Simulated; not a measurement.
**doublet BN+: levels of theory compared**

Wanted: a comparison of 6 runs (U-r2SCAN/3-21G, U-wB97X/3-21G, UBHLYP/6-31G, UCAM-B3LYP/6-31G, UHSE06/3-21G, UHSE06/6-31G) of doublet BN+. 

Program for the calculation: unnamed code.

66 further runs of the same task are left out: 66 set aside as unsound or not needed.

## 1. Starting point

BN+: 2 atoms, total charge +1, spin state doublet. SMILES of the parent species: `B#N`. The shape is that of a GFN2-xTB optimisation. That shape belongs to the parent species and isn't relaxed for this state.

Bond lengths: B1–N2 1.268 Å.

## 2. A single-point energy at U-r2SCAN/3-21G (run 1)

in.yaml

```yaml
crystal:
  periodic: [false, false, false]
  atoms:
    - {symbol: B, position_ang: [0.000000, 0.000000, 0.000000]}
    - {symbol: N, position_ang: [0.000000, 0.000000, 1.268430]}
basis:
  gaussian: {orbitals: 3-21G.json}
total_charge: 1
magnetization: {spin_polarized: true, initial_magnetization: 1}
hamiltonian: {xc: {name: r2SCAN}}
accuracy: high
```

The basis set 3-21G is read from a file made from the Basis Set Exchange's data (not shown).

Run with:

```sh
$ dft run in.yaml --threads 1 --pin off --max-ram 2610MiB --events-out events.jsonl --progress --plain --runs-dir runs
```

The program printed:

```text
Warning: RAYON_NUM_THREADS=1 ignored (pool sized by the plan → 1); use --threads N
Functional definition: r2SCAN
  name "r2SCAN"
  parameter k0 = 0.174
  parameter k1 = 0.065
  parameter a1 = 4.9479
  exchange = r2scan_x(k0 = k0, k1 = k1, a1 = a1)
  correlation = r2scan_c
392 factors; integrals over basis functions are off by at most 3.0e-9 eV
mean field evaluation 1: about -2118.6796 eV, gradient 5.7e1 eV
mean field evaluation 2: about -2022.6606 eV, gradient 1.1e2 eV
mean field evaluation 4: about -2134.8614 eV, gradient 6.4e0 eV
mean field evaluation 8: about -2135.0794 eV, gradient 1.5e-1 eV
mean field evaluation 16: about -2135.3648 eV, gradient 4.4e-3 eV
mean field evaluation 32: about -2135.3701 eV, gradient 1.0e-1 eV
mean field evaluation 64: about -2134.8492 eV, gradient 2.3e-1 eV
mean field evaluation 96: about -2135.1809 eV, gradient 2.6e-3 eV
mean field -2135.36484562 eV, -78.4732106742 hartree, gradient 2.4e-8 eV, S^2 1.360126; 9 other end points of the search recorded, 0 dependent functions left out
reference -2135.36484650 eV, -78.4732107064 hartree; 6, 5 occupied and 12, 13 virtual orbitals, 392 factors
Total energy: -2135.36484650 eV, -78.4732107064 hartree
```

It took 2.5 s on 1 thread of AMD EPYC 9R45 (Zen 5), shared host; peak memory 0.16 GiB.

## 3. A single-point energy at U-wB97X/3-21G (run 2)

run.yaml

```yaml
crystal:
  periodic: [false, false, false]
  atoms:
    - {symbol: B, position_ang: [0.000000, 0.000000, 0.000000]}
    - {symbol: N, position_ang: [0.000000, 0.000000, 1.268430]}
basis:
  gaussian: {orbitals: 3-21G.json}
total_charge: 1
magnetization: {spin_polarized: true, initial_magnetization: 1}
hamiltonian: {xc: {name: wB97X}}
accuracy: high
```

The basis set 3-21G is read from a file made from the Basis Set Exchange's data (not shown).

Run with:

```sh
$ dft run run.yaml --threads 1 --pin off --max-ram 2610MiB --events-out events.jsonl --progress --plain --runs-dir runs
```

The program printed (excerpt; [...] marks lines left out):

```text
Warning: RAYON_NUM_THREADS=1 ignored (pool sized by the plan → 1); use --threads N
Functional definition: wB97X
  name "wB97X"
[...]
      + exact_x_lr(omega)
[...]
      + integral(e_c_pw_opposite_spin*poly(b97_u_opposite, 1, cos1, cos2, cos3, cos4))
392 factors; integrals over basis functions are off by at most 3.0e-9 eV
138 factors; integrals over basis functions are off by at most 2.1e-9 eV
[...]
mean field -2135.56313801 eV, -78.4804977851 hartree, gradient 3.0e-8 eV, S^2 1.416083; 6 other end points of the search recorded, 0 dependent functions left out
reference -2135.56313699 eV, -78.4804977475 hartree; 6, 5 occupied and 12, 13 virtual orbitals, 392 factors
Total energy: -2135.56313699 eV, -78.4804977475 hartree
```

It took 4.2 s on 1 thread of AMD EPYC 9R45 (Zen 5), shared host; peak memory 0.23 GiB.

Runs 3 to 5 aren't shown in full; the table further down has their settings and results.

## 4. A single-point energy at UHSE06/6-31G (run 6)

molecule.yaml

```yaml
crystal:
  periodic: [false, false, false]
  atoms:
    - {symbol: B, position_ang: [0.000000, 0.000000, 0.000000]}
    - {symbol: "N", position_ang: [0.000000, 0.000000, 1.268430]}
basis:
  gaussian: {orbitals: 6-31G}
hamiltonian: {xc: {name: HSE06}}
magnetization: {spin_polarized: true, initial_magnetization: 1}
total_charge: 1
accuracy: high
```

Run with:

```sh
$ dft run molecule.yaml --threads 1 --pin off --max-ram 2610MiB --events-out events.jsonl --progress --plain --runs-dir runs
```

The program printed:

```text
Warning: RAYON_NUM_THREADS=1 ignored (pool sized by the plan → 1); use --threads N
Functional definition: HSE06
  name "HSE06"
  parameter a = 0.25
  parameter omega = 0.11/bohr
  exchange = pbe_x - a*pbe_x_sr(omega) + a*exact_x_sr(omega)
  correlation = pbe_c
417 factors; integrals over basis functions are off by at most 3.1e-9 eV
61 factors; integrals over basis functions are off by at most 7.0e-10 eV
mean field evaluation 1: about -2127.3305 eV, gradient 5.6e1 eV
mean field evaluation 2: about -2030.8281 eV, gradient 1.1e2 eV
mean field evaluation 4: about -2144.7753 eV, gradient 1.7e0 eV
mean field evaluation 8: about -2144.8109 eV, gradient 4.1e-1 eV
mean field evaluation 16: about -2145.0822 eV, gradient 2.1e-5 eV
mean field evaluation 32: about -2145.0822 eV, gradient 7.9e-3 eV
mean field evaluation 64: about -2144.8968 eV, gradient 2.5e-1 eV
mean field -2145.08223951 eV, -78.8303183130 hartree, gradient 3.0e-8 eV, S^2 1.369894; 4 other end points of the search recorded, 0 dependent functions left out
reference -2145.08224134 eV, -78.8303183804 hartree; 6, 5 occupied and 12, 13 virtual orbitals, 417 factors
Total energy: -2145.08224134 eV, -78.8303183804 hartree
```

Wall time 0.9 s (1 thread of AMD EPYC 9R45 (Zen 5), shared host).

## 5. The series

```
run             level  energy (Eh)   ⟨S²⟩  wall time
  1    U-r2SCAN/3-21G   -78.473211  1.360      2.5 s
  2     U-wB97X/3-21G   -78.480498  1.416      4.2 s
  3      UBHLYP/6-31G   -78.899653  1.660      1.5 s
  4  UCAM-B3LYP/6-31G   -78.886597  1.436      1.3 s
  5      UHSE06/3-21G   -78.410612  1.355      1.1 s
  6      UHSE06/6-31G   -78.830318  1.370      0.9 s
```

## 6. Results

```
           quantity         value
run 6: total energy  -78.83032 Eh
        run 6: ⟨S²⟩         1.370
```

In words: Totals of different functionals can't be ranked against each other. Spin contamination of the reference: run 3 ⟨S²⟩ = 1.66, run 4 ⟨S²⟩ = 1.44, run 2 ⟨S²⟩ = 1.42, run 6 ⟨S²⟩ = 1.37, run 1 ⟨S²⟩ = 1.36, run 5 ⟨S²⟩ = 1.36. Where it is this large, the reference is a mixture of spin states, and values that rest on it are in doubt. All runs together took 12 s, the longest 4.2 s.
